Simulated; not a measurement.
## Ga–AlH–O⁺, triplet: the ladder up to UCCSDT(Q)

Geometry: that of the Ga–AlH–O, doublet, kept fixed.

```xyz
4

Ga    0.0000   -0.3517    2.1445
Al    0.0000   -0.2165   -0.5726
O     0.0000   -0.4658   -2.1606
H     0.0000    1.0341    0.5887
```

Basis cc-pVDZ. Correlated methods freeze the noble-gas cores and the filled d shells of p-block atoms, which leaves 12 electrons in 44 orbitals. R marks a restricted (for open shells ROHF) determinant, U an unrestricted one. No spin–orbit coupling is included, and no scalar relativity.

Full CI isn't at hand for all of this; UCCSDT(Q) serves as the reference, and is uncertain by about the last step of the cluster series. The frozen core follows each run's orbitals, which can shift R against U totals by a few meV for light atoms and by up to 0.1 eV past Ca.

The UHF ⟨S²⟩ is 2.035. The T1 diagnostic (RCCSD) is 0.0286. The largest doubles amplitude (RCCSD) is 0.058 and the T1 diagnostic (UCCSD) is 0.0247.

```csv
level,E − E(UCCSDT(Q)) (kcal/mol),share of correlation (%),wall time
UHF,164.63,2.43,–
UMP2,27.16,83.91,–
UCCSD,4.88,97.11,–
UCCSD(T),1.23,99.27,53 s
UCCSDT,0.36,99.79,–
```

The correlation energy at UCCSDT(Q), counted from RHF, is -7.317 eV. That run took 4.2 min on 1 thread of Arm Neoverse V1, shared host.

Run but not shown, since their state or frozen core can't be matched to the reference's or they repeat it: RHF, RMP2, RCCSD, RCCSD(T), BCCD(T), RCCSDT, RCCSDT(Q).

Times hold each run's SCF and search for its determinant on a shared host, so for small cases they say little of a method's own cost; they ran on 1 thread of Arm Neoverse V1.
